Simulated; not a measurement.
**Molecular dynamics of BH4NO**

input.yaml

```yaml
crystal:
  periodic: [false, false, false]
  atoms:
    - { symbol: B, position_ang: [0.096307, -0.194054, 0.153442] }
    - { symbol: "N", position_ang: [-0.02429, 0.041678, 1.521735] }
    - { symbol: H, position_ang: [-0.908796, 0.132079, 1.982228] }
    - { symbol: H, position_ang: [0.773997, 0.132967, 2.124423] }
    - { symbol: O, position_ang: [1.346535, -0.304632, -0.387919] }
    - { symbol: H, position_ang: [1.325239, -0.465415, -1.326024] }
    - { symbol: H, position_ang: [-0.897492, -0.294524, -0.517784] }
basis:
  gaussian: { orbitals: cc-pVDZ }
hamiltonian:
  xc: { name: BHLYP }
  dispersion: d4
md:
  timestep: 3.0
  n_steps: 40
  ensemble: nvt_langevin
  temperature: 2000.0
  initial_velocities: maxwell_boltzmann
  seed: 507561
  friction: 0.005
```

Launched with:

```bash
$ dft run input.yaml --threads 1 --pin off --max-ram 2048MiB --backend cpu --events-out ev --progress --plain --runs-dir out
```

It starts from a relaxed structure.

Output, in part (step lines, the closing report, with atoms numbered from 0):

```
md step     0: t =     0.00 fs  T =  1714.3 K  F+E_penalty+E_count = -4279.03884262 eV  E_kin = 1.551120 eV  (22 SCF iters)
md step     9: t =    27.00 fs  T = 61696630.1 K  F+E_penalty+E_count = -4246.68179806 eV  E_kin = 55824.344343 eV  (329 SCF iters)
md step    10: t =    30.00 fs  T = 59894987.0 K  F+E_penalty+E_count = -4246.59764233 eV  E_kin = 54194.181714 eV  (384 SCF iters)
md step    11: t =    33.00 fs  T = 58076169.0 K  F+E_penalty+E_count = -4249.55600221 eV  E_kin = 52548.478839 eV  (397 SCF iters)
md step    12: t =    36.00 fs  T = 56369803.3 K  F+E_penalty+E_count = -4244.46529923 eV  E_kin = 51004.524965 eV  (463 SCF iters)
md step    13: t =    39.00 fs  T = 54702216.2 K  F+E_penalty+E_count = -4244.51261571 eV  E_kin = 49495.658870 eV  (423 SCF iters)
md step    14: t =    42.00 fs  T = 53066595.0 K  F+E_penalty+E_count = -4241.44375215 eV  E_kin = 48015.716068 eV  (422 SCF iters)
md step    15: t =    45.00 fs  T = 51483760.8 K  F+E_penalty+E_count = -4240.96267091 eV  E_kin = 46583.536025 eV  (361 SCF iters)
[... lines left out ...]
md step    37: t =   111.00 fs  T = 26625675.4 K  F+E_penalty+E_count = -4242.01902719 eV  E_kin = 24091.443390 eV  (532 SCF iters)
md step    38: t =   114.00 fs  T = 25864856.6 K  F+E_penalty+E_count = -4242.92187155 eV  E_kin = 23403.039337 eV  (367 SCF iters)
md step    39: t =   117.00 fs  T = 25091315.3 K  F+E_penalty+E_count = -4240.53144040 eV  E_kin = 22703.123717 eV  (272 SCF iters)
md step    40: t =   120.00 fs  T = 24343637.7 K  F+E_penalty+E_count = -4242.84980952 eV  E_kin = 22026.610058 eV  (648 SCF iters)
Total energy: -4242.85036078 eV, -155.9218748515 hartree
Atom 0 at     7.496108    -4.716523    -0.901621 Å, force    -1.377282     0.738388    -2.493720 eV/Å
Atom 1 at     6.886634    -4.389769    -2.005135 Å, force     1.377281    -0.738388     2.493720 eV/Å
Atom 2 at  -100.619581   119.753560   128.073394 Å, force    -0.000001    -0.000000    -0.000000 eV/Å
Atom 3 at   -21.549370     1.270018     7.930953 Å, force    -0.000651    -0.000005    -0.000764 eV/Å
Atom 4 at   149.196186    42.545245    -0.290185 Å, force     0.000000    -0.000000     0.000000 eV/Å
Atom 5 at -2341.290627  -698.256248    11.263042 Å, force     0.000001     0.000000     0.000000 eV/Å
Atom 6 at   -60.407991     1.009756   -37.623721 Å, force     0.000652     0.000004     0.000764 eV/Å
Dipole moment:     0.314680    -0.170638     0.574516 e Å
```

The steps, from the saved trajectory:

```json
{"time (fs)": "0", "T (K)": "1714", "potential energy less start (eV)": "0.000"}
{"time (fs)": "3", "T (K)": "1099", "potential energy less start (eV)": "1.514"}
{"time (fs)": "6", "T (K)": "1111", "potential energy less start (eV)": "1.323"}
{"time (fs)": "9", "T (K)": "2422", "potential energy less start (eV)": "2.504"}
{"time (fs)": "12", "T (K)": "6086", "potential energy less start (eV)": "8.812"}
{"time (fs)": "15", "T (K)": "1928", "potential energy less start (eV)": "14.326"}
{"time (fs)": "18", "T (K)": "3252", "potential energy less start (eV)": "13.423"}
{"time (fs)": "21", "T (K)": "92186", "potential energy less start (eV)": "21.391"}
{"time (fs)": "24", "T (K)": "16184956", "potential energy less start (eV)": "158.864"}
{"time (fs)": "27", "T (K)": "61696630", "potential energy less start (eV)": "32.357"}
{"time (fs)": "30", "T (K)": "59894987", "potential energy less start (eV)": "32.441"}
{"time (fs)": "33", "T (K)": "58076169", "potential energy less start (eV)": "29.483"}
{"time (fs)": "36", "T (K)": "56369803", "potential energy less start (eV)": "34.574"}
{"time (fs)": "39", "T (K)": "54702216", "potential energy less start (eV)": "34.526"}
{"time (fs)": "42", "T (K)": "53066595", "potential energy less start (eV)": "37.595"}
{"time (fs)": "45", "T (K)": "51483761", "potential energy less start (eV)": "38.076"}
{"time (fs)": "48", "T (K)": "49936079", "potential energy less start (eV)": "38.094"}
{"time (fs)": "51", "T (K)": "48418189", "potential energy less start (eV)": "37.933"}
{"time (fs)": "54", "T (K)": "46958734", "potential energy less start (eV)": "37.512"}
{"time (fs)": "57", "T (K)": "45563165", "potential energy less start (eV)": "36.714"}
{"time (fs)": "60", "T (K)": "44207376", "potential energy less start (eV)": "36.083"}
{"time (fs)": "63", "T (K)": "42910257", "potential energy less start (eV)": "37.608"}
{"time (fs)": "66", "T (K)": "41684101", "potential energy less start (eV)": "36.113"}
{"time (fs)": "69", "T (K)": "40447624", "potential energy less start (eV)": "37.035"}
{"time (fs)": "72", "T (K)": "39283046", "potential energy less start (eV)": "37.617"}
{"time (fs)": "75", "T (K)": "38151359", "potential energy less start (eV)": "37.825"}
{"time (fs)": "78", "T (K)": "37009923", "potential energy less start (eV)": "37.740"}
{"time (fs)": "81", "T (K)": "35921060", "potential energy less start (eV)": "37.329"}
{"time (fs)": "84", "T (K)": "34863098", "potential energy less start (eV)": "36.521"}
{"time (fs)": "87", "T (K)": "33849562", "potential energy less start (eV)": "36.439"}
{"time (fs)": "90", "T (K)": "32829281", "potential energy less start (eV)": "37.433"}
{"time (fs)": "93", "T (K)": "31872397", "potential energy less start (eV)": "36.282"}
{"time (fs)": "96", "T (K)": "30922689", "potential energy less start (eV)": "37.245"}
{"time (fs)": "99", "T (K)": "29992475", "potential energy less start (eV)": "37.821"}
{"time (fs)": "102", "T (K)": "29114822", "potential energy less start (eV)": "38.061"}
{"time (fs)": "105", "T (K)": "28268386", "potential energy less start (eV)": "38.041"}
{"time (fs)": "108", "T (K)": "27456383", "potential energy less start (eV)": "37.757"}
{"time (fs)": "111", "T (K)": "26625675", "potential energy less start (eV)": "37.020"}
{"time (fs)": "114", "T (K)": "25864857", "potential energy less start (eV)": "36.117"}
{"time (fs)": "117", "T (K)": "25091315", "potential energy less start (eV)": "38.507"}
{"time (fs)": "120", "T (K)": "24343638", "potential energy less start (eV)": "36.189"}
```

The run went to its last step. The temperature shot up to 6.2e+07 K, far beyond the bath's, so the integration failed: the time step of 3 fs is too long for the fastest motions that this run met, and the later frames carry no physical meaning.

Parted: B1–O5 1.37 → 149.38 Å, B1–H7 1.20 → 77.41 Å, N2–H3 1.00 → 209.50 Å, N2–H4 1.00 → 30.65 Å, O5–H6 0.95 → 2598.35 Å. It ends as BN + H + H + H + H + O. Pairs count as bonded within 1.25 times the sum of covalent radii (0.12 Å more for H–H).

Last frame:

```xyz
7
Properties=species:S:1:pos:R:3
B 7.496 -4.716 -0.902
N 6.887 -4.390 -2.005
H -100.620 119.754 128.073
H -21.549 1.270 7.931
O 149.196 42.545 -0.290
H -2341.291 -698.256 11.263
H -60.408 1.010 -37.624
```

Time of the run: 4.1 min on 1 thread of Intel(R) Xeon(R) Platinum 8488C (Sapphire Rapids), on a shared host, peak memory 0.15 GiB.
